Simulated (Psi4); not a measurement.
# CH5Si (SMILES [CH2][SiH3]) at UCCSD(T)/def2-SVP (sweep point 5)

Aim: the vertical ionisation energy of CH5Si at UCCSD(T)/def2-SVP (sweep point 5), from 2 runs. 

Program for the calculation: Psi4 1.11.

4 further runs of the same task are left out: 4 set aside as unsound or not needed.

### Step 1. The system as given

CH5Si: 7 atoms, total charge 0, spin state doublet. SMILES: `[CH2][SiH3]`. The coordinates come from a PBE0-D4/def2-TZVP relaxation.

Bond lengths: C1–Si2 1.840 Å, C1–H3 1.085 Å, C1–H4 1.085 Å, Si2–H5 1.492 Å, Si2–H6 1.487 Å, Si2–H7 1.487 Å. Angles: C1–Si2–H5 111.3°, C1–Si2–H6 110.4°, C1–Si2–H7 110.3°, Si2–C1–H3 122.6°, Si2–C1–H4 122.6°, H5–Si2–H6 107.7°, H5–Si2–H7 107.7°, H6–Si2–H7 109.4°, H3–C1–H4 114.8°.

### Step 2. A single-point energy at UCCSD(T)/def2-SVP (sweep point 5)

calc.dat

```
memory 1.6 GB

molecule system {
  0 2
  C     -0.172600    -1.103000     0.047400
  Si     0.132300     0.709800    -0.029000
  H     -1.139000    -1.522200     0.308500
  H      0.588300    -1.834800    -0.203800
  H     -0.191200     1.256600    -1.379100
  H     -0.719700     1.420100     0.961800
  H      1.563100     1.005600     0.248500
  symmetry c1
}

set {
  basis def2-SVP
  reference uhf
  puream true
  scf_type pk
  num_frozen_docc 6
  d_convergence 1e-06
  e_convergence 1e-06
  maxiter 150
}

e, wfn = energy("ccsd(t)", return_wfn=True)
```

Launch:

```
psi4 calc.dat calc.out -n 1
```

calc.out:

```text
[...]
  Running in c1 symmetry.
[...]
  Nuclear repulsion =   56.021931243613906
[...]
  Multiplicity = 2
[...]
  Nalpha       = 13
  Nbeta        = 12
[...]
    Number of basis functions: 57
[...]
   @UHF iter   1:  -329.47221201540566   -6.97759e-01   4.41473e-03 DIIS/ADIIS
[...]
   @UHF iter   9:  -329.54292570322878   -2.53809e-08   5.78595e-07 DIIS
[...]
   @S^2 Observed:                7.604334524E-01
[...]
    Orbital Energies [Eh]
    ---------------------
    Alpha Occupied:
       1A    -68.750773     2A    -11.242093     3A     -6.122812
       4A     -4.233350     5A     -4.233068     6A     -4.232595
       7A     -0.944009     8A     -0.704222     9A     -0.591744
      10A     -0.501587    11A     -0.496497    12A     -0.474369
      13A     -0.386046
    Alpha Virtual:
      14A      0.162707    15A      0.193454    16A      0.208735
      17A      0.233601    18A      0.253972    19A      0.271984
      20A      0.365823    21A      0.467291    22A      0.471264
      23A      0.552637    24A      0.597738    25A      0.634474
[...]
  @UHF Final Energy:  -329.54292570322878
   => Energetics <=
    Nuclear Repulsion Energy =             56.0219312436139063
    One-Electron Energy =                -565.8637966926231684
    Two-Electron Energy =                 180.2989397457805012
    Total Energy =                       -329.5429257032287751
  UHF NO Occupations:
  HONO-2 :   11  A 1.9991603
  HONO-1 :   12  A 1.9967478
[...]
 Multipole Moments:
 ------------------------------------------------------------------------------------
     Multipole            Electronic (a.u.)      Nuclear  (a.u.)        Total (a.u.)
 ------------------------------------------------------------------------------------
 L = 1.  Multiply by 2.5417464519 to convert [e a0] to [Debye]
 Dipole X            :          0.0358408           -0.0831940           -0.0473532
 Dipole Y            :          0.1249300           -0.4065953           -0.2816653
 Dipole Z            :          0.0386842           -0.0285948            0.0100894
 Magnitude           :                                                    0.2857962
[...]
      * MP2 total energy                      = -329.764209909722524
[...]
      * CCSD total energy                     = -329.806336539073754
[...]
      * CCSD(T) total energy                     = -329.812132446052885
[...]
```

Wall time 13 s (1 thread of Intel Xeon Platinum 8488C (Sapphire Rapids), shared host); peak memory 0.27 GiB.

### Step 3. The singlet cation

job.in

```
memory 1.6 GB

molecule m {
  1 1
  C     -0.172600    -1.103000     0.047400
  Si     0.132300     0.709800    -0.029000
  H     -1.139000    -1.522200     0.308500
  H      0.588300    -1.834800    -0.203800
  H     -0.191200     1.256600    -1.379100
  H     -0.719700     1.420100     0.961800
  H      1.563100     1.005600     0.248500
  symmetry c1
}

set {
  basis           def2-SVP
  puream          true
  scf_type        pk
  num_frozen_docc 6
  d_convergence   1e-06
  e_convergence   1e-06
}

E, wfn = energy("ccsd(t)", return_wfn=True)
```

Launch:

```
psi4 -n 1 job.in job.out
```

job.out:

```text
[...]
  Running in c1 symmetry.
[...]
  Nuclear repulsion =   56.021931243613906
[...]
  Multiplicity = 1
[...]
  Nalpha       = 12
  Nbeta        = 12
[...]
    Number of basis functions: 57
[...]
   @RHF iter   1:  -329.15453049334553   -3.80077e-01   3.66469e-03 ADIIS/DIIS
[...]
   @RHF iter   9:  -329.21532388396770   -2.61652e-08   2.55029e-07 DIIS
[...]
    Orbital Energies [Eh]
    ---------------------
    Doubly Occupied:
       1A    -68.975269     2A    -11.629148     3A     -6.351739
       4A     -4.462715     5A     -4.461141     6A     -4.460652
       7A     -1.228620     8A     -0.958089     9A     -0.917508
      10A     -0.779332    11A     -0.691098    12A     -0.680953
[...]
  @RHF Final Energy:  -329.21532388396770
   => Energetics <=
    Nuclear Repulsion Energy =             56.0219312436139063
    One-Electron Energy =                -559.2819707071798803
    Two-Electron Energy =                 174.0447155795983178
    Total Energy =                       -329.2153238839676987
[...]
 Multipole Moments:
 ------------------------------------------------------------------------------------
     Multipole            Electronic (a.u.)      Nuclear  (a.u.)        Total (a.u.)
 ------------------------------------------------------------------------------------
 L = 1.  Multiply by 2.5417464519 to convert [e a0] to [Debye]
 Dipole X            :         -0.2210182           -0.0831940           -0.3042122
 Dipole Y            :         -1.2486924           -0.4065953           -1.6552878
 Dipole Z            :          0.0226158           -0.0285948           -0.0059790
 Magnitude           :                                                    1.6830206
[...]
      * MP2 total energy                      = -329.420688288038264
[...]
      * CCSD total energy                     = -329.466950417222222
[...]
      * CCSD(T) total energy                  = -329.473314651647229
[...]
```

Wall time 8.1 s (1 thread of Intel Xeon Platinum 8488C (Sapphire Rapids), shared host); peak memory 0.25 GiB.

### Step 4. What came out

At UCCSD(T)/def2-SVP (sweep point 5), 6 core orbitals frozen:

```
                                                                 quantity          value
                                              doublet CH5Si: total energy  -329.81213 Eh
doublet CH5Si: HOMO energy (Hartree–Fock orbitals) (highest over α and β)      -10.50 eV
 doublet CH5Si: LUMO energy (Hartree–Fock orbitals) (lowest over α and β)        2.48 eV
               doublet CH5Si: correlation energy (6 core orbitals frozen)     -269.2 mEh
                                            doublet CH5Si: (T) correction      -5.80 mEh
                         doublet CH5Si: ⟨S²⟩ of the reference determinant          0.760
                                             doublet CH5Si: T1 diagnostic          0.016
                                             singlet cation: total energy  -329.47331 Eh
                      singlet cation: HOMO energy (Hartree–Fock orbitals)      -18.53 eV
                      singlet cation: LUMO energy (Hartree–Fock orbitals)       -7.36 eV
                    singlet cation: HOMO–LUMO gap (Hartree–Fock orbitals)       11.17 eV
              singlet cation: correlation energy (6 core orbitals frozen)     -258.0 mEh
                                           singlet cation: (T) correction      -6.36 mEh
                                            singlet cation: T1 diagnostic          0.029
                       vertical ionisation energy (to the singlet cation)       9.220 eV
```

The vertical ionisation energy comes to 9.22 eV (213 kcal/mol). Only the singlet of the ionised species was computed; a triplet could lie lower. The triples (doublet CH5Si) make up 2.2 % of the correlation energy. The T1 diagnostic (singlet cation) of 0.029 is above the customary mark for such species, so a single reference may not serve. The triples (singlet cation) make up 2.5 % of the correlation energy.
